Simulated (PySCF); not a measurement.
Isomers of C4H7ClO. Level of theory: PySCF 2.14.0, density-fitted response routines, TDDFT B3LYP/def2-SVPD, vertical, gas phase, core orbitals frozen in the response. Geometries: GFN2-xTB; one conformer of each isolated species. Triplets are in the Tamm–Dancoff approximation.

A. `CO/C(C)=C\Cl`
B. `Cl[C@@H](C=C)CO`
C. `ClC[C@H]1CCO1`
D. `O=CCCCCl`

Lowest singlet levels (six at most, fewer where fewer were computed) with oscillator strengths:

1. 6.43 eV (f 0.017); 6.88 eV (f 0.011); 7.26 eV (f 0.004); 7.34 eV (f 0.003); 7.37 eV (f 0.009); 7.44 eV (f 0.002); T1 6.11 eV
2. 4.37 eV (f 0.000); 6.27 eV (f 0.001); 6.36 eV (f 0.002); 6.90 eV (f 0.016); 7.02 eV (f 0.005); 7.34 eV (f 0.002); T1 3.78 eV
3. 5.64 eV (f 0.000); 5.79 eV (f 0.001); 6.36 eV (f 0.195); 6.40 eV (f 0.058); 6.83 eV (f 0.001); 7.09 eV (f 0.001); T1 4.28 eV
4. 6.12 eV (f 0.017); 6.43 eV (f 0.154); 6.71 eV (f 0.020); 7.03 eV (f 0.058); 7.18 eV (f 0.012); 7.34 eV (f 0.052); T1 4.37 eV

Task: Which spectrum belongs to which structure?

Result: 1 = C, 2 = D, 3 = A, 4 = B.
- A: S1 at 5.64 eV, HOMO→LUMO+1 (56%), HOMO→LUMO+2 (36%); Löwdin shares by element: HOMO carbon 49% or more, chlorine 23%, oxygen 18%; LUMO carbon 59% or more, chlorine 11%, oxygen 10% (atoms not listed hold the other 21%); HOMO -6.29 and LUMO 0.35 eV.
- B: S1 at 6.12 eV, HOMO-1→LUMO (74%), HOMO→LUMO (25%); Löwdin shares by element: HOMO carbon 57% or more, oxygen 12%, chlorine 9% (atoms not listed hold the other 21%); LUMO carbon 61% or more, chlorine 24% (atoms not listed hold the other 15%); HOMO -7.71 and LUMO -0.87 eV.
- C: S1 at 6.43 eV, HOMO→LUMO (96%); Löwdin shares by element: HOMO oxygen 54%, carbon 23% or more (atoms not listed hold the other 22%); LUMO chlorine 43%, carbon 24% or more, oxygen 10% (atoms not listed hold the other 23%); HOMO -7.36 and LUMO 0.09 eV.
- D: S1 at 4.37 eV, HOMO→LUMO (98%); S1 has the pattern of n→π* at C=O; HOMO -7.49 and LUMO -1.23 eV.

Run times: 4 timed runs behind this (TDDFT B3LYP/def2-SVPD; inputs of 13 atoms) took 22 to 52 s of wall time each, on one thread of various Arm Neoverse and Intel Xeon processors (where recorded). Some hosts were shared, so the times are rough.
